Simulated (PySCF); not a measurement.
Gas-phase reaction: 4 CH2Cl + C2H2 (acetylene) ⇌ 2 CHCl2 + C4H8 (1-butene)

Energies from PySCF, thermal terms from the rigid-rotor harmonic-oscillator model, ideal gas at 1 bar. S°(298 K) at PBE0/def2-TZVP differs from the NASA 1993 table for C4H8 (1-butene) (-15 J/mol/K); whether the harmonic model or the table's entry is off was not settled. † marks an energy on the PBE0/def2-TZVP geometry and frequencies; other levels use their own. MP2 freezes the core. 6-31G* has spherical d functions here. Open shells (unrestricted): CH2Cl (multiplicity 2), CHCl2 (multiplicity 2); the rest are closed-shell singlets. B3LYP is the form with VWN-RPA correlation. CH2Cl, CHCl2: computed as isolated molecules; such fragments, hydroxides, amides, oligomers or adducts are transient or little studied in the gas. MP2 isn't extrapolated to the basis-set limit; its ΔH°(298 K) is -536.2 kJ in def2-SVP and -522.8 kJ in def2-TZVPP. The harmonic model lacks anharmonicity and excited electronic states, which grow with temperature; levels with a mode under 35 cm⁻¹ are left out. Internal rotation in C4H8 (1-butene) is treated as a harmonic vibration of one conformer, which makes the entropy rough. Warning, point group unlike the PBE0 one: CH2Cl (B3LYP/6-31G*).

```json
[
 {"level": "B3LYP/6-31G*", "ΔE electronic, kJ": "-552", "ΔH°(298 K), kJ": "-509", "ΔS°(298 K), J/K": "-370", "ΔG°(600 K), kJ": "-283"},
 {"level": "B3LYP/def2-TZVP†", "ΔE electronic, kJ": "-514", "ΔH°(298 K), kJ": "-473", "ΔS°(298 K), J/K": "-330", "ΔG°(600 K), kJ": "-272"},
 {"level": "BLYP/def2-TZVP†", "ΔE electronic, kJ": "-494", "ΔH°(298 K), kJ": "-453", "ΔS°(298 K), J/K": "-330", "ΔG°(600 K), kJ": "-252"},
 {"level": "HF/def2-TZVP†", "ΔE electronic, kJ": "-396", "ΔH°(298 K), kJ": "-356", "ΔS°(298 K), J/K": "-330", "ΔG°(600 K), kJ": "-155"},
 {"level": "MP2/def2-SVP†", "ΔE electronic, kJ": "-577", "ΔH°(298 K), kJ": "-536", "ΔS°(298 K), J/K": "-330", "ΔG°(600 K), kJ": "-335"},
 {"level": "MP2/def2-TZVPP†", "ΔE electronic, kJ": "-564", "ΔH°(298 K), kJ": "-523", "ΔS°(298 K), J/K": "-330", "ΔG°(600 K), kJ": "-322"},
 {"level": "PBE0/def2-SVP†", "ΔE electronic, kJ": "-593", "ΔH°(298 K), kJ": "-552", "ΔS°(298 K), J/K": "-330", "ΔG°(600 K), kJ": "-351"},
 {"level": "LDA/def2-TZVP†", "ΔE electronic, kJ": "-683", "ΔH°(298 K), kJ": "-642", "ΔS°(298 K), J/K": "-330", "ΔG°(600 K), kJ": "-441"},
 {"level": "ωB97M-V/def2-TZVP†", "ΔE electronic, kJ": "-560", "ΔH°(298 K), kJ": "-519", "ΔS°(298 K), J/K": "-330", "ΔG°(600 K), kJ": "-318"},
 {"level": "ωB97X-V/def2-TZVP†", "ΔE electronic, kJ": "-569", "ΔH°(298 K), kJ": "-528", "ΔS°(298 K), J/K": "-330", "ΔG°(600 K), kJ": "-327"}
]
```
ΔH° is lowest at LDA/def2-TZVP† and highest at HF/def2-TZVP†. No reference value is set beside these.
